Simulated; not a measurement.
**2H MoTe2: bulk modulus by level of theory**

No measured value is used here.

| level (code) | value (GPa) | cell (Å³/atom) |
|---|---|---|
| LDA | 38.8 | 23.97 |
| PBE | (withheld) | 28.02 |
| PBE+SOC | (withheld) | 27.82 |
| PBEsol+SOC | 29.6 | 24.68 |
| PBE-D3(BJ) | 44.5 | 24.17 |
| PBE-D4 | 43.7 | 24.29 |
| PBEsol-D3(BJ) | 62.4 | 22.69 |
| rVV10 | 36.0 | 26.57 |
| r²SCAN | (withheld) | 27.00 |
| r²SCAN+SOC | (withheld) | 26.99 |
| r²SCAN-D4 | 29.8 | 25.87 |
| r²SCAN+rVV10 | 33.0 | 25.67 |

Some entries are withheld; supply them.


- PBE, value (GPa): about 5 (rough: fits of the energy and of the pressure disagree widely on how the modulus changes with pressure)
- PBE+SOC, value (GPa): about 5 (the small difference from PBE isn't resolved)
- r²SCAN, value (GPa): 17.2
- r²SCAN+SOC, value (GPa): 17.5

LDA: LDA has no dispersion term either, though it tends to give short spacings of layers, chains or molecules. PBE, PBE+SOC, r²SCAN, r²SCAN+SOC: for a layered or molecular solid the relaxed cell lies over 5 % above the published volume, where the minimum can be shallow. PBE, PBE+SOC, PBEsol+SOC, r²SCAN, r²SCAN+SOC: the cell comes from a level without a dispersion term, which matters for the spacing of layers, chains or molecules. Each level is taken at its own relaxed cell. Cutoffs differ between the levels. The program's density-functional and Hartree–Fock values are scalar-relativistic unless marked +SOC, with PAW data made under PBE.
